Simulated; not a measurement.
Born–Oppenheimer molecular dynamics of H6NSi (8 atoms, charge 0, multiplicity 2). It starts at the highest image of a converged band, a first-order saddle point between two minima.

These are results of UKS r2SCAN/def2-SVP, not measurements.

```json
{
  "ensemble": "NVE (velocity Verlet)",
  "time step": "0.5 fs",
  "steps asked": "200",
  "starting velocities drawn for": "300 K",
  "seed": "5264"
}
```

First frame:

```xyz
8
Properties=species:S:1:pos:R:3
H -0.608 0.005 -0.117
N -0.971 -0.644 -1.573
Si 0.344 0.456 1.039
H -0.296 -0.079 -2.115
H -0.447 -1.524 -1.432
H -0.438 1.053 2.162
H 1.310 1.464 0.506
H 1.107 -0.730 1.531
```

What does the run give?

The run went to its last step.

```json
{
  "steps done": "200",
  "time covered": "100 fs",
  "mean temperature over the second half": "766 K",
  "spread of the potential energy over the second half": "30.7 meV per atom",
  "mean potential energy of the second half above the start": "-45.4 meV per atom"
}
```

The conserved energy stayed within 1.7 meV per atom of its start (net change 0.24 meV per atom), so the integration is sound. The kinetic energy rose, since the run started high on the potential surface and went downhill. It ends in pieces (H3N + H3Si), so much of that is their flight and rotation, not heat. A run of 0.1 ps of so small a system gives no equilibrium averages.

What happens to the structure?

Between its relaxed ends the band would form H1–Si3 and break H1–N2. These pairs go: H1–Si3 1.56 → 3.31 Å, H1–N2 1.63 → 1.20 Å. In the last frame they stand as before the step (other bonds may differ from the relaxed reactants and products). It ends as H3N + H3Si. Pairs count as bonded within 1.25 times the sum of covalent radii (0.12 Å more for H–H). The details hang on the random start.

How do temperature and energy run in time?


```csv
time (fs),T (K),potential energy less start (eV),conserved less start (meV/atom)
0,300,0.000,0.00
3,201,0.078,0.18
6,167,0.104,0.17
9,183,0.091,0.08
12,103,0.155,0.28
15,199,0.079,0.08
18,170,0.102,0.17
21,185,0.091,0.18
24,259,0.032,0.01
27,170,0.103,0.22
30,260,0.032,0.06
33,295,0.005,0.09
36,507,-0.158,0.33
39,802,-0.397,-0.90
42,1014,-0.562,-0.99
45,325,-0.017,0.30
48,552,-0.194,0.19
51,635,-0.263,-0.40
54,1041,-0.581,-0.85
57,286,0.014,0.35
60,963,-0.516,-0.16
63,358,-0.034,1.44
66,899,-0.466,-0.24
69,396,-0.072,0.37
72,1316,-0.800,-1.53
75,983,-0.541,-1.45
78,375,-0.054,0.48
81,1095,-0.620,-0.43
84,519,-0.159,1.40
87,707,-0.314,0.17
90,756,-0.352,0.20
93,885,-0.454,-0.08
96,1083,-0.612,-0.64
99,411,-0.084,0.32
```

Run time: 4.9 min on 2 threads of AMD EPYC 7R43 64-Core Processor (Zen 3), with other jobs on the host, peak memory 0.17 GiB.
